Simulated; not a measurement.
Antifluorite Mg₂Ge, treated with r²SCAN (PAW).

Run with plane-wave cutoff 600 eV, 10×10×10 k mesh, scalar-relativistic PAW data made under PBE.

Computed at the level's own relaxed cell.

Hill averages of the elastic tensor: K = 55.7 GPa, G = 49.6 GPa. Volume 21.509 Å³/atom, mean atomic mass 40.417 u.

Question: Work out the density, the sound velocities of a polycrystal and the elastic Debye temperature at this level.

Answer: ρ = 1.66054 × 40.417/21.509 = 3.120 g/cm³. v_l = √[(K + 4G/3)/ρ] = 6.249 km/s and v_t = √(G/ρ) = 3.987 km/s. The mean follows from 3/v_m³ = 1/v_l³ + 2/v_t³: v_m = 4.382 km/s. Θ_D = (ħ/k_B) v_m (6π²/V)^(1/3) = 76.38 K Å s/km × 4.382 × 1.4016 Å⁻¹ = 469 K, counting all atoms of the cell.

The program is an electronic-structure code.
